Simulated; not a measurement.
Compare A (`C/C=C/S`) with its isomer B (`CCC=S`).

Gas-phase electronic energies from the program, PBE0-D4/def2-TZVP geometries. CBS: MP2 limit from def2 TZ/QZ plus the TZ coupled-cluster correction, frozen cores. DFT in def2-TZVPP. B3LYP here is the variant with VWN-RPA as its local correlation; programs differ in this. One conformer a species, not always the lowest.

Q: Which is lower in electronic energy at CCSD(T)/CBS, and by how much? (An estimate is asked.)

A: the program gave: B, by 0.6 kcal/mol.

Q: Give E(B) − E(A) in kcal/mol with r2SCAN-D4, PBE-D4, CCSD(T)/def2-TZVPP, ωB97M-V, MP2/def2-TZVPP, B3LYP, LDA (SPW92). (An estimate is asked.)

A: Computed: r2SCAN-D4 1.1, PBE-D4 1.1, CCSD(T)/def2-TZVPP -1.0, ωB97M-V 0.2, MP2/def2-TZVPP -1.2, B3LYP 0.7, LDA (SPW92) 2.0. The order is the other way round with r2SCAN-D4, PBE-D4, ωB97M-V, B3LYP, LDA (SPW92).

Q: Does the order hold for the free energy at 298.15 K (harmonic terms from PBE0-D4)? (Estimate.)

A: The calculation gave: No: G(B) − G(A) = +1.0 kcal/mol, for one conformer each.

Largest T1 diagnostic: 0.014.

Leaving LDA and LC-ωPBE aside and taking each functional with its dispersion term where it has one, the values, not all of them listed here, spread over 1.4 kcal/mol, from B2PLYP to r2SCAN-D4. LDA lies +1.0 kcal/mol from PBE without D4. At CCSD(T), def2-SVP lies −1.8 kcal/mol from the extrapolated value and def2-TZVPP −0.4 kcal/mol.

Wall-clock times of runs on species here (10 atoms): LC-wPBE/def2-TZVPP single point (2 runs), 2.7 s each; CCSD(T)/def2-SVP single point (2 runs), 3.3 s each; wB97M-V/def2-TZVPP single point (2 runs), 11 to 12 s each; PBE0-D4/def2-TZVP vibrational analysis (2 runs), 2.3 to 2.4 min each. They ran on 2 threads of AMD EPYC 7B13 or Arm Neoverse V2. The hosts were shared, and the program was a development build.
